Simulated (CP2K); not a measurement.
# C2ClFN+ (SMILES Fc1n[c+]1Cl): GFN1-xTB

What is the vertical singlet–triplet gap of C2ClFN+ at GFN1-xTB? 

The results are computed with CP2K 2026.2.

3 further runs of the same task are left out: 1 that didn't finish, 2 set aside as unsound or not needed.

## (1) The structure to begin with

The species is C2ClFN+ (5 atoms), meant as a singlet with charge +1. SMILES: `Fc1n[c+]1Cl`. Geometry: relaxed at GFN2-xTB.

Bond lengths: F1–C2 1.248 Å, C2–N3 1.318 Å, C2–C4 1.396 Å, N3–C4 1.382 Å, C4–Cl5 1.587 Å. Angles: F1–C2–N3 146.2°, F1–C2–C4 152.7°, N3–C2–C4 61.1°, C2–N3–C4 62.2°, C2–C4–N3 56.6°, C2–C4–Cl5 157.1°, N3–C4–Cl5 146.2°.

## (2) Energy and forces at GFN1-xTB

File molecule.xyz:

```xyz
5

F     -0.012120    -1.619340     1.084430
C     -0.223460    -0.567510     0.447580
N     -1.109080     0.347000     0.107250
C      0.177280     0.485100    -0.377820
Cl     1.167380     1.354750    -1.261440
```

File qs.inp:

```
&GLOBAL
  PROJECT qs
  RUN_TYPE ENERGY_FORCE
  PRINT_LEVEL MEDIUM
&END GLOBAL

&FORCE_EVAL
  METHOD Quickstep
  &DFT
    CHARGE 1
    MULTIPLICITY 1
    &QS
      METHOD XTB
      EPS_DEFAULT 1.0E-10
      &XTB
        GFN_TYPE 1
        CHECK_ATOMIC_CHARGES F
      &END XTB
    &END QS
    &POISSON
      PERIODIC NONE
      POISSON_SOLVER ANALYTIC
    &END POISSON
    &SCF
      SCF_GUESS ATOMIC
      EPS_SCF 1.0E-06
      MAX_SCF 80
      &DIAGONALIZATION
        ALGORITHM STANDARD
      &END DIAGONALIZATION
      &MIXING
        METHOD BROYDEN_MIXING
        ALPHA 0.4
        NBUFFER 8
      &END MIXING
    &END SCF
    &PRINT
      &MOMENTS
        PERIODIC F
        REFERENCE COM
        MAX_MOMENT 1
      &END MOMENTS
      &MO ON
        ENERGIES T
        OCCUPATION_NUMBERS T
        NDIGITS 6
        &EACH
          QS_SCF 0
        &END EACH
        ADD_LAST NUMERIC
      &END MO
      &HIRSHFELD OFF
      &END HIRSHFELD
    &END PRINT
  &END DFT
  &SUBSYS
    &CELL
      ABC [angstrom] 18.3 19 18.3
      PERIODIC NONE
    &END CELL
    &TOPOLOGY
      COORD_FILE_NAME molecule.xyz
      COORD_FILE_FORMAT XYZ
      &CENTER_COORDINATES
      &END CENTER_COORDINATES
    &END TOPOLOGY
  &END SUBSYS
  &PRINT
    &FORCES ON
    &END FORCES
  &END PRINT
&END FORCE_EVAL
```

Started as:

```bash
$ OMP_NUM_THREADS=1 cp2k.psmp qs.inp > qs.out
```

Output:

```text
CP2K| version string:                                       CP2K version 2026.2
[...]
 GLOBAL| Method name                                                        CP2K
[...]
 GLOBAL| Run type                                                   ENERGY_FORCE
[...]
                             - Atoms:                                          5
[...]
                             - Spherical basis functions:                     25
[...]
 Number of electrons:                                                         26
[...]
     1 NoMix/Diag. 0.40E+00    0.0     1.16286894       -15.8658213789 -1.59E+01
[...]
    38 Broy./Diag. 0.40E+00    0.0     0.00000074       -16.1694385691  1.39E-06
  *** SCF run converged in    38 steps ***
[...]
 TB_DIPOLE| Moment [Debye]          1.16702900       0.97086555      -1.00348924
 TB_DIPOLE| Derivative [a.u.]       0.00000000       0.00000000       0.00000000
[...]
 ENERGY| Total FORCE_EVAL ( QS ) energy [hartree]            -16.169438537405814
 FORCES| Atomic forces [hartree/bohr]
 FORCES|   Atom     x               y               z               |f|
 FORCES|      1 -1.97415667E-03 -5.39664144E-03  4.23042202E-03   7.13565021E-03
 FORCES|      2  1.57486893E-03  2.46620534E-02 -1.69986541E-02   2.99941883E-02
 FORCES|      3  6.47256929E-03 -6.26637222E-03  2.22423614E-03   9.27948277E-03
 FORCES|      4 -1.05502614E-02 -1.93584465E-02  1.61522593E-02   2.73304400E-02
 FORCES|      5  4.47697984E-03  6.35940679E-03 -5.60826342E-03   9.58843166E-03
 FORCES| Sum    -3.72965547E-17  2.93168267E-16 -1.00613962E-16
 FORCES| Total atomic force                                       3.12188782E-16
[...]
```

Wall time 0.58 s (1 thread of Arm Neoverse N1, shared host); peak memory 0.15 GiB.

## (3) The triplet

molecule.xyz is that of step 2.

File gas.inp:

```
&GLOBAL
  PROJECT gas
  RUN_TYPE ENERGY_FORCE
  PRINT_LEVEL MEDIUM
&END
&FORCE_EVAL
  METHOD QUICKSTEP
  &DFT
    CHARGE 1
    MULTIPLICITY 3
    SPIN_POLARIZED T
    &QS
      METHOD XTB
      EPS_DEFAULT 1.0E-10
      &XTB
        GFN_TYPE 1
        CHECK_ATOMIC_CHARGES F
      &END
    &END
    &POISSON
      PERIODIC NONE
      POISSON_SOLVER ANALYTIC
    &END
    &SCF
      SCF_GUESS ATOMIC
      EPS_SCF 1.0E-06
      MAX_SCF 30
      &OT ON
        MINIMIZER DIIS
        PRECONDITIONER FULL_SINGLE_INVERSE
      &END
      &OUTER_SCF
        EPS_SCF 1.0E-06
        MAX_SCF 8
      &END
    &END
    &PRINT
      &MOMENTS
        PERIODIC F
        REFERENCE COM
        MAX_MOMENT 1
      &END
      &MO_CUBES
        NLUMO 1
        NHOMO -1
        WRITE_CUBE F
      &END
      &HIRSHFELD OFF
      &END
    &END
  &END
  ! atoms, cell and kinds
  &SUBSYS
    &CELL
      ABC [angstrom] 18.3 19 18.3
      PERIODIC NONE
    &END
    &TOPOLOGY
      COORD_FILE_NAME molecule.xyz
      COORD_FILE_FORMAT XYZ
      &CENTER_COORDINATES
      &END
    &END
  &END
  ! extra output
  &PRINT
    &FORCES ON
    &END
  &END
&END
```

Started as:

```bash
$ OMP_NUM_THREADS=1 cp2k.psmp -i gas.inp -o gas.out
```

Output:

```text
CP2K| version string:                                       CP2K version 2026.2
[...]
 GLOBAL| Method name                                                        CP2K
[...]
 GLOBAL| Run type                                                   ENERGY_FORCE
[...]
                             - Atoms:                                          5
[...]
                             - Spherical basis functions:                     25
[...]
 Number of electrons:                                                         14
[...]
     1 OT DIIS     0.80E-01    0.0     0.10830705       -15.7657384445 -1.58E+01
[...]
    22 OT DIIS     0.80E-01    0.0     0.00000072       -16.0576896486 -1.63E-10
  *** SCF run converged in    22 steps ***
[...]
 TB_DIPOLE| Moment [Debye]          1.87216631       1.21317929      -1.38088252
 TB_DIPOLE| Derivative [a.u.]       0.00000000       0.00000000       0.00000000
[...]
 ENERGY| Total FORCE_EVAL ( QS ) energy [hartree]            -16.057689648681112
 FORCES| Atomic forces [hartree/bohr]
 FORCES|   Atom     x               y               z               |f|
 FORCES|      1  5.26663567E-03 -3.10712685E-03  4.86624004E-04   6.13420667E-03
 FORCES|      2 -8.39641713E-03  2.08768574E-02 -1.14230090E-02   2.52354538E-02
 FORCES|      3 -5.73604366E-02 -1.19780185E-02  2.55341247E-02   6.39193565E-02
 FORCES|      4  5.22460844E-02 -1.10603033E-02 -8.56013642E-03   5.40856689E-02
 FORCES|      5  8.24413367E-03  5.26859117E-03 -6.03760331E-03   1.14968016E-02
 FORCES| Sum    -1.90819582E-17  1.31838984E-16  1.24900090E-16
 FORCES| Total atomic force                                       1.82607972E-16
[...]
```

Wall time 1 s (1 thread of Arm Neoverse N1, shared host); peak memory 0.15 GiB.

## (4) What came out

At GFN1-xTB:

| quantity | value |
| --- | --- |
| singlet: total energy | -16.16944 Eh |
| singlet: HOMO energy | -19.03 eV |
| singlet: dispersion energy | -3.85 kJ/mol |
| singlet: largest force on an atom | 1.542 eV/Å |
| triplet: total energy | -16.05769 Eh |
| triplet: HOMO energy (highest over α and β) | -15.74 eV |
| triplet: dispersion energy | -3.85 kJ/mol |
| triplet: largest force on an atom | 3.287 eV/Å |
| vertical energy of the triplet above the singlet | 3.041 eV |

**Reading.** The method runs without spin polarisation, so open shells lack the exchange term that lowers high spin: such gaps come out too high and can have the wrong sign. The largest force (singlet) is 1.54 eV/Å: the shape isn't a stationary point for this species at this level. At this shape the triplet lies 3.04 eV (293 kJ/mol) above the singlet.
